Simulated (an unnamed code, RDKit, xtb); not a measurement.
# Isomers of C3H6O2S, a sample narrowed down, part 2 of 2

Which of a sample of isomers of C3H6O2S is the most stable in the gas at 298.15 K, and what are its properties? The sample is small against all isomers, and the most stable one of this formula need not be in it.

xtb, the unnamed code and PySCF; isolated molecules. Earlier steps stand in the parts before.

## 9. Last filter: a higher level

Each finalist gets a single point at CCSD(T)/def2-SVP + MP2/def2-TZVPP - MP2/def2-SVP.

c903b, CCSD(T)/def2-SVP:

input.yaml

```yaml
crystal:
  periodic: [false, false, false]
  atoms:
    - symbol: C
      position_ang: [-1.161009, -1.080187, -1.100542]
    - symbol: C
      position_ang: [-0.681137, 0.753600, 0.969882]
    - symbol: C
      position_ang: [-2.093244, 0.721895, 1.506349]
    - symbol: O
      position_ang: [-3.089608, 0.762660, 0.824140]
    - symbol: O
      position_ang: [-2.130138, 0.600704, 2.846265]
    - symbol: S
      position_ang: [-0.161414, -0.917857, 0.415080]
    - symbol: H
      position_ang: [-1.001628, -2.104833, -1.466384]
    - symbol: H
      position_ang: [-0.831424, -0.367847, -1.872641]
    - symbol: H
      position_ang: [-2.228333, -0.929404, -0.886886]
    - symbol: H
      position_ang: [-0.626331, 1.460870, 0.129473]
    - symbol: H
      position_ang: [0.030158, 1.048403, 1.752736]
    - symbol: H
      position_ang: [-3.068472, 0.535061, 3.096058]
basis:
  gaussian:
    orbitals: def2-SVP
total_charge: 0
correlation:
  method: ccsd_t
  frozen_orbitals: {O: 1, C: 1, H: 0, S: 5}
```

Started as:

```
$ dft run input.yaml --threads 2 --pin off --max-ram 4350MiB --events-out events.jsonl --progress --plain --runs-dir runs
```

What it wrote (excerpt; [...] marks lines left out):

```text
Warning: RAYON_NUM_THREADS=2 ignored (pool sized by the plan → 2); use --threads N
Functional definition: HF
  name "HF"
[...]
1167 factors; integrals over basis functions are off by at most 1.5e-3 eV
[...]
mean field -18069.36819255 eV, -664.0370332186 hartree, gradient 8.7e-7 eV, S^2 0.000000; 0 other end points of the search recorded, 0 dependent functions left out
10 core orbitals not correlated: weight in the atoms' cores, before any rotation towards them, 1.000 or more for the frozen orbitals, at most 0.000 for the correlated occupied ones
reference -18069.36819255 eV, -664.0370332186 hartree; 18, 18 occupied and 90, 90 virtual orbitals, 1167 factors
second order -24.72350610 eV of doubles, -0.00000000 eV of singles
cycle   1  -25.19838666 eV  change   -4.7e-1 eV  update   1.2e-1
[...]
cycle   9  -26.03365105 eV  change   -2.2e-5 eV  update   2.3e-5
perturbative correction -0.82267495 eV, -0.0302327467 hartree
Total energy: -18096.22451855 eV, -665.0239849953 hartree
```

Run time: 16 s. Hardware: 2 threads of Intel Xeon Platinum 8259CL at 2.50GHz (Skylake/Cascade Lake), shared host; peak memory 0.7 GiB.

## 10. c903b at MP2/def2-TZVPP

input.yaml

```yaml
crystal:
  periodic: [false, false, false]
  atoms:
    - {symbol: C, position_ang: [-1.161009, -1.080187, -1.100542]}
    - {symbol: C, position_ang: [-0.681137, 0.753600, 0.969882]}
    - {symbol: C, position_ang: [-2.093244, 0.721895, 1.506349]}
    - {symbol: O, position_ang: [-3.089608, 0.762660, 0.824140]}
    - {symbol: O, position_ang: [-2.130138, 0.600704, 2.846265]}
    - {symbol: S, position_ang: [-0.161414, -0.917857, 0.415080]}
    - {symbol: H, position_ang: [-1.001628, -2.104833, -1.466384]}
    - {symbol: H, position_ang: [-0.831424, -0.367847, -1.872641]}
    - {symbol: H, position_ang: [-2.228333, -0.929404, -0.886886]}
    - {symbol: H, position_ang: [-0.626331, 1.460870, 0.129473]}
    - {symbol: H, position_ang: [0.030158, 1.048403, 1.752736]}
    - {symbol: H, position_ang: [-3.068472, 0.535061, 3.096058]}
basis:
  gaussian: {orbitals: def2-TZVPP}
correlation: {method: mp2, frozen_orbitals: {O: 1, C: 1, H: 0, S: 5}}
```

Started as:

```
$ dft run input.yaml --threads 2 --pin off --max-ram 4350MiB --events-out events.jsonl --progress --plain --runs-dir runs
```

What it wrote:

```text
Warning: RAYON_NUM_THREADS=2 ignored (pool sized by the plan → 2); use --threads N
[... 2 set-up lines as earlier in the session ...]
  exchange = exact_x
  correlation = 0
1695 factors; integrals over basis functions are off by at most 1.4e-3 eV
mean field evaluation 1: about -18076.9303 eV, gradient 4.6e1 eV
mean field evaluation 2: about -18077.2726 eV, gradient 4.6e1 eV
mean field evaluation 4: about -18081.6742 eV, gradient 5.4e0 eV
mean field evaluation 8: about -18081.7768 eV, gradient 5.5e-1 eV
mean field evaluation 16: about -18081.7787 eV, gradient 2.7e-6 eV
mean field -18081.77871952 eV, -664.4931116727 hartree, gradient 2.7e-6 eV, S^2 0.000000; 0 other end points of the search recorded, 0 dependent functions left out
10 core orbitals not correlated: weight in the atoms' cores, before any rotation towards them, 1.000 or more for the frozen orbitals, at most 0.000 for the correlated occupied ones
reference -18081.77871952 eV, -664.4931116727 hartree; 18, 18 occupied and 253, 253 virtual orbitals, 1695 factors
second order -31.13340020 eV of doubles, -0.00000000 eV of singles
Total energy: -18112.91211972 eV, -665.6372430269 hartree
```

Run time: 10 s. Hardware: 2 threads of Intel Xeon Platinum 8259CL at 2.50GHz (Skylake/Cascade Lake), shared host; peak memory 0.79 GiB.

## 11. c794a at CCSD(T)/def2-SVP

input.yaml

```yaml
crystal:
  periodic: [false, false, false]
  atoms:
    - {symbol: C, position_ang: [0.239976, -0.154161, 1.134385]}
    - {symbol: C, position_ang: [-2.191168, -1.499310, 1.173498]}
    - {symbol: C, position_ang: [-3.800210, -0.480343, 2.594684]}
    - {symbol: O, position_ang: [-2.966129, -0.352301, 1.545904]}
    - {symbol: O, position_ang: [-3.996945, -1.482175, 3.221882]}
    - {symbol: S, position_ang: [-0.564772, -1.561746, 1.969456]}
    - {symbol: H, position_ang: [0.349383, -0.335837, 0.053915]}
    - {symbol: H, position_ang: [-0.324410, 0.773856, 1.303578]}
    - {symbol: H, position_ang: [1.239236, -0.050797, 1.580471]}
    - {symbol: H, position_ang: [-2.083322, -1.441952, 0.081671]}
    - {symbol: H, position_ang: [-2.714367, -2.420536, 1.464110]}
    - {symbol: H, position_ang: [-4.292104, 0.498100, 2.779496]}
basis:
  gaussian: {orbitals: def2-SVP}
correlation: {method: ccsd_t, frozen_orbitals: {O: 1, C: 1, H: 0, S: 5}}
```

Started as:

```
$ dft run input.yaml --threads 2 --pin off --max-ram 4350MiB --events-out events.jsonl --progress --plain --runs-dir runs
```

What it wrote (excerpt; [...] marks lines left out):

```text
Warning: RAYON_NUM_THREADS=2 ignored (pool sized by the plan → 2); use --threads N
[... 2 set-up lines as earlier in the session ...]
[...]
1168 factors; integrals over basis functions are off by at most 1.2e-3 eV
[...]
mean field -18068.76789764 eV, -664.0149727876 hartree, gradient 1.6e-6 eV, S^2 0.000000; 0 other end points of the search recorded, 0 dependent functions left out
10 core orbitals not correlated: weight in the atoms' cores, before any rotation towards them, 1.000 or more for the frozen orbitals, at most 0.000 for the correlated occupied ones
reference -18068.76789764 eV, -664.0149727876 hartree; 18, 18 occupied and 90, 90 virtual orbitals, 1168 factors
second order -24.67356823 eV of doubles, -0.00000000 eV of singles
cycle   1  -25.14379926 eV  change   -4.7e-1 eV  update   1.3e-1
[...]
cycle   9  -26.02419880 eV  change   -2.1e-5 eV  update   3.2e-5
perturbative correction -0.83024732 eV, -0.0305110264 hartree
Total energy: -18095.62234376 eV, -665.0018554799 hartree
```

Wall time 17 s (2 threads of Intel Xeon Platinum 8259CL at 2.50GHz (Skylake/Cascade Lake), shared host); peak memory 0.69 GiB.

## 12. Putting it together

Energies in kcal/mol from c903b; G adds the thermal terms to the CCSD(T)/def2-SVP + MP2/def2-TZVPP - MP2/def2-SVP energy. The columns left of the relaxed level are at the tight-binding geometries.

```tsv
label	SMILES	spin	GFN2-xTB	HF/STO-3G	r2SCAN-D4/def2-SVP	B3LYP/def2-SVP	HF/def2-SVP	MP2/def2-SVP	CCSD(T)/def2-SVP + MP2/def2-TZVPP - MP2/def2-SVP	G	share at equilibrium	T1
c903b	CSCC(=O)O	singlet	0.0	0.0	0.0	0.0	0.0	0.0	0.0	0.0	100.0 %	0.014
c794a	CSCOC=O	singlet	8.6	2.4	14.0	12.4	13.8	15.0	13.9	13.3	< 0.1 %	0.014
c064b	COC(=S)OC	singlet	2.1	9.5	18.0	17.6	20.4	22.1	22.7	23.8	< 0.1 %	0.015
```

Lowest found: c903b, `CSCC(=O)O`, a singlet. Bond lengths: C2–C3 1.511 Å, C3–O4 1.208 Å, C3–O5 1.346 Å, C1–S6 1.823 Å, C2–S6 1.836 Å, C1–H7 1.100 Å, C1–H8 1.101 Å, C1–H9 1.099 Å, C2–H10 1.100 Å, C2–H11 1.098 Å, O5–H12 0.973 Å. Some angles: C2–C3–O4 124.7°, C2–C3–O5 112.4°, O4–C3–O5 122.9°, C3–C2–S6 110.7°, C1–S6–C2 100.2°, C3–C2–H10 109.4°, C3–C2–H11 111.0°, S6–C2–H10 109.9°, S6–C2–H11 106.0°, C3–O5–H12 106.7°.

```xyz
12

C    -1.1610   -1.0802   -1.1005
C    -0.6811    0.7536    0.9699
C    -2.0932    0.7219    1.5063
O    -3.0896    0.7627    0.8241
O    -2.1301    0.6007    2.8463
S    -0.1614   -0.9179    0.4151
H    -1.0016   -2.1048   -1.4664
H    -0.8314   -0.3678   -1.8726
H    -2.2283   -0.9294   -0.8869
H    -0.6263    1.4609    0.1295
H     0.0302    1.0484    1.7527
H    -3.0685    0.5351    3.0961
```

## 13. What came out

The summary covers parts 1 to 2.

| quantity | value |
| --- | --- |
| lowest structure found | CSCC(=O)O, singlet |
| next finalist | CSCOC=O, singlet, 13.3 kcal/mol higher in G |
| share at equilibrium, among the finalists | 100.0 % |
| funnel | 26 starts, 26 minima at GFN2-xTB, 12 screening runs, 3 relaxed, 3 ranked |

**Reading.** `CSCC(=O)O` comes out lowest. Among the finalists first place is clear (13.3 kcal/mol); structures outside the list aren't covered. HF/STO-3G, r2SCAN-D4/def2-SVP, B3LYP/def2-SVP, HF/def2-SVP and MP2/def2-SVP already put its bonding pattern lowest among the structures in one piece; GFN2-xTB favours the singlet O=[S@@]1CCCO1 (c036a, not a finalist). 5 minima inside the window were never screened. The search is not exhaustive (a finite list of starts, one conformer a finalist), so a lower isomer can't be ruled out. Only 9 drawn patterns were tried, so whole families of isomers are missing, and the result ranks this sample alone. The lowest isomer need not be the one that is made and kept in a bottle, which depends on barriers.
